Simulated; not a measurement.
hcp Be was calculated with PBE (plane waves, PAW).

A perfect cell of 2 atoms has -185.5287 eV. A cell of 36 sites with one atom taken out, atoms relaxed at the host's volume, has -3245.7500 eV. Energies are extrapolated to zero smearing.

Defect cell: Numerical settings: plane-wave cutoff 500 eV, 5×5×5 k mesh, Fermi–Dirac smearing 0.1 eV, cell of 36 sites, scalar-relativistic PAW data made under PBE.

Perfect cell: Numerical settings: plane-wave cutoff 500 eV, 15×15×10 k mesh (along the axes of the cell as run), Fermi–Dirac smearing 0.1 eV, scalar-relativistic PAW data made under PBE.

Task: Work out the vacancy formation energy.

Result: E_f = E(35) − 35 × E_bulk per atom = -3245.7500 − 35 × (-185.5287/2) = 1.00 eV. Before relaxation the value is 1.02 eV.

The cell is finite, so the vacancy feels its images.

Note: energies are extrapolated to zero smearing, and mesh and cell size move such values by some hundredths of an eV or more.

The program is a quantum-chemistry and plane-wave code.
